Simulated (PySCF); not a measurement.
C4H9OP.
Structure used (GFN2-xTB), in Å, numbered top down from 1:
```
atom  x, y, z in Å
O1     1.0852    2.5020   -0.1441
P2     0.6919    1.2399    0.4854
C3     1.3230   -0.3088   -0.2737
C4     0.1485   -1.2758   -0.1826
C5    -1.1069   -0.4639   -0.5005
C6    -1.0884    0.7710    0.4019
H7     1.0336    1.1562    1.8369
H8     2.2238   -0.6792    0.2149
H9     1.5669   -0.0714   -1.3130
H10    0.0743   -1.6737    0.8315
H11    0.2645   -2.1140   -0.8707
H12   -1.0719   -0.1520   -1.5467
H13   -2.0121   -1.0539   -0.3510
H14   -1.6682    1.5991   -0.0061
H15   -1.4685    0.5325    1.3959
```

NICS = −σ at a ghost point: NICS(0) at the centroid of the ring atoms, NICS(1) 1 Å to either side along the normal of their mean plane, zz for the tensor component along that normal. Level: GIAO PBE0/pcSseg-1 (PySCF, non-relativistic, gas phase) on the GFN2-xTB geometry, one conformer.

Ring bond lengths (Å), with Mayer bond orders in brackets: P2–C3 1.837 (0.91), C3–C4 1.524 (1.02), C4–C5 1.529 (1.01), C5–C6 1.530 (1.02), C6–P2 1.843 (0.89).

Question: Give the NICS values of each ring in ppm.

Answer: 
```
          ring                                             type  NICS(0)  NICS(1), two faces  NICS(1)zz, two faces  rms pucker (Å)  centre to ring atoms, mean (Å)
P2–C3–C4–C5–C6  5-membered ring with P; formal bonds all single     -5.1         -3.2 / -5.2           -1.3 / -4.5            0.20                            1.37
```

Question: What do they say, and how far can they be read as aromaticity?

Answer: 
- P2–C3–C4–C5–C6: mean NICS(1)zz -2.9 ppm, near zero. P2, C3, C4, C5, C6 have four or more neighbours; no verdict on aromaticity is drawn. The two faces differ by 3.2 ppm, so no symmetry operation interchanges them.

Question: At the second NICS(1) probe listed for ring P2–C3–C4–C5–C6, 1 Å off the ring, what do the in-plane components average?

Answer: The isotropic value is a third of the trace: (3 × -5.2 − (-4.5))/2 = -5.6 ppm.

Question: How shielded are the nuclei of the rings and their hydrogens (means over atoms taken as equivalent)?

Answer: 
| atoms | environment | σ isotropic (ppm) | principal values of the symmetric part, first atom (ppm) |
| --- | --- | --- | --- |
| P2 | phosphoryl phosphorus | 305.0 | 168.7, 263.1, 483.0 |
| C3 (×2) | sp3 carbon bound to phosphorus | 155.5 | 133.8, 156.8, 172.4 |
| C4 (×2) | ring CH2 carbon | 158.9 | 139.0, 162.3, 177.5 |
| H7 | P–H hydrogen | 23.99 | 20.4, 22.1, 29.4 |
| H8 (×2) | methylene hydrogen | 30.04 | 25.9, 27.4, 35.8 |
| H9 (×2) | methylene hydrogen | 30.08 | 26.7, 27.7, 36.2 |
| H10 (×2) | methylene hydrogen | 30.25 | 26.4, 28.6, 37.3 |
| H11 (×2) | methylene hydrogen | 29.85 | 24.6, 27.3, 37.2 |

The run took about 50 s of CPU time (one thread, shared machine). This is the whole shielding run at PBE0/pcSseg-1, SCF included.
